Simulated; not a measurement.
Input (B3LYP-D3(BJ)/def2-TZVP):

Input:
```yaml
crystal:
  periodic: [false, false, false]
  atoms:
    - {symbol: Al, position_ang: [0.00000000, -0.00000000, -0.00000000]}
    - {symbol: F, position_ang: [-1.39502309, -0.88944981, -0.01192408]}
    - {symbol: F, position_ang: [0.00889794, 1.53317037, -0.62182150]}
    - {symbol: F, position_ang: [1.38612514, -0.64372057, 0.63374559]}
basis:
  gaussian:
    orbitals: def2-TZVP
hamiltonian:
  xc: b3lyp
  dispersion: d3bj
total_charge: 1
magnetization: {spin_polarized: true, initial_magnetization: 1}
phonons: {temperatures: {t_min: 298.15, t_max: 298.15, t_step: 100}}
```

Output:

```
Functional definition: B3LYP
integrals: 0.04 GiB planned
727 factors; their error is unknown
mean field: 0.50 GiB planned
mean field evaluation 1: about -14733.3120 eV, gradient 6.4e1 eV
mean field evaluation 2: about -14713.9336 eV, gradient 1.0e2 eV
mean field evaluation 4: about -14743.9444 eV, gradient 3.6e0 eV
mean field evaluation 8: about -14743.9910 eV, gradient 2.1e-1 eV
mean field evaluation 16: about -14744.0263 eV, gradient 5.9e-4 eV
mean field evaluation 32: about -14743.9319 eV, gradient 8.5e-1 eV
mean field -14744.02626430 eV, -541.8329713530 hartree, gradient 1.4e-5 eV, S^2 0.757639; 3 other end points of the search recorded, 0 dependent functions left out
the calculation of the forces begins
reference -14744.02644496 eV, -541.8329779924 hartree; 20, 19 occupied and 110, 111 virtual orbitals, 727 factors
these checks for a lower state are left out or cut short: stability, starts, cluster_reference, orbital_swaps, neighbouring_geometries, increment
integrals: 0.04 GiB planned
727 factors; their error is unknown
mean field: 0.51 GiB planned
mean field -14744.02621676 eV, -541.8329696060 hartree, gradient 2.7e-6 eV, S^2 0.757639; 0 other end points of the search recorded, 0 dependent functions left out
the calculation of the forces begins
reference -14744.02639743 eV, -541.8329762454 hartree; 20, 19 occupied and 110, 111 virtual orbitals, 727 factors
these checks for a lower state are left out or cut short: stability, starts, cluster_reference, orbital_swaps, neighbouring_geometries, increment
integrals: 0.04 GiB planned
727 factors; their error is unknown
mean field: 0.50 GiB planned
mean field -14744.02621684 eV, -541.8329696088 hartree, gradient 2.1e-6 eV, S^2 0.757639; 0 other end points of the search recorded, 0 dependent functions left out
the calculation of the forces begins
reference -14744.02639750 eV, -541.8329762480 hartree; 20, 19 occupied and 110, 111 virtual orbitals, 727 factors
these checks for a lower state are left out or cut short: stability, starts, cluster_reference, orbital_swaps, neighbouring_geometries, increment
integrals: 0.04 GiB planned
727 factors; their error is unknown
mean field: 0.50 GiB planned
mean field -14744.02622973 eV, -541.8329700827 hartree, gradient 2.7e-6 eV, S^2 0.757636; 0 other end points of the search recorded, 0 dependent functions left out
the calculation of the forces begins
reference -14744.02641038 eV, -541.8329767213 hartree; 20, 19 occupied and 110, 111 virtual orbitals, 727 factors
these checks for a lower state are left out or cut short: stability, starts, cluster_reference, orbital_swaps, neighbouring_geometries, increment
integrals: 0.04 GiB planned
727 factors; their error is unknown
mean field: 0.50 GiB planned
mean field -14744.02625129 eV, -541.8329708750 hartree, gradient 1.5e-6 eV, S^2 0.757642; 0 other end points of the search recorded, 0 dependent functions left out
the calculation of the forces begins
reference -14744.02643197 eV, -541.8329775150 hartree; 20, 19 occupied and 110, 111 virtual orbitals, 727 factors
these checks for a lower state are left out or cut short: stability, starts, cluster_reference, orbital_swaps, neighbouring_geometries, increment
integrals: 0.04 GiB planned
727 factors; their error is unknown
mean field: 0.50 GiB planned
mean field evaluation 64: about -14744.0262 eV, gradient 8.6e-2 eV
mean field -14744.02621311 eV, -541.8329694717 hartree, gradient 2.9e-6 eV, S^2 0.757644; 0 other end points of the search recorded, 0 dependent functions left out
the calculation of the forces begins
reference -14744.02639379 eV, -541.8329761119 hartree; 20, 19 occupied and 110, 111 virtual orbitals, 727 factors
these checks for a lower state are left out or cut short: stability, starts, cluster_reference, orbital_swaps, neighbouring_geometries, increment
integrals: 0.04 GiB planned
727 factors; their error is unknown
mean field: 0.51 GiB planned
mean field -14744.02617479 eV, -541.8329680636 hartree, gradient 1.6e-6 eV, S^2 0.757633; 0 other end points of the search recorded, 0 dependent functions left out
the calculation of the forces begins
reference -14744.02635543 eV, -541.8329747021 hartree; 20, 19 occupied and 110, 111 virtual orbitals, 727 factors
these checks for a lower state are left out or cut short: stability, starts, cluster_reference, orbital_swaps, neighbouring_geometries, increment
integrals: 0.04 GiB planned
727 factors; their error is unknown
mean field: 0.50 GiB planned
mean field -14744.02626374 eV, -541.8329713323 hartree, gradient 1.9e-6 eV, S^2 0.757639; 0 other end points of the search recorded, 0 dependent functions left out
the calculation of the forces begins
reference -14744.02644440 eV, -541.8329779717 hartree; 20, 19 occupied and 110, 111 virtual orbitals, 727 factors
these checks for a lower state are left out or cut short: stability, starts, cluster_reference, orbital_swaps, neighbouring_geometries, increment
integrals: 0.04 GiB planned
727 factors; their error is unknown
mean field: 0.50 GiB planned
mean field -14744.02626385 eV, -541.8329713366 hartree, gradient 1.8e-6 eV, S^2 0.757639; 0 other end points of the search recorded, 0 dependent functions left out
the calculation of the forces begins
reference -14744.02644451 eV, -541.8329779758 hartree; 20, 19 occupied and 110, 111 virtual orbitals, 727 factors
WARN: phonons: modes at or below zero, which the zero-point energy, F, S and C_V leave out: 2, the lowest at -78.32 cm⁻¹ …
Total energy: -14744.09487609 eV, -541.8354927898 hartree
Atom 0 at     0.000000     0.000000     0.000000 Å, force     0.000059     0.000038     0.000001 eV/Å
Atom 1 at    -1.395023    -0.889450    -0.011924 Å, force    -0.000386    -0.000246    -0.000003 eV/Å
Atom 2 at     0.008898     1.533170    -0.621822 Å, force    -0.000068     0.000470    -0.000210 eV/Å
Atom 3 at     1.386125    -0.643721     0.633746 Å, force     0.000395    -0.000262     0.000213 eV/Å
Dipole moment:    -0.000000    -0.000000    -0.000000 e Å
Vibrations: -78.32 -78.27 197.24 647.66 705.20 705.21 cm⁻¹, zero-point energy 0.139812 eV
```
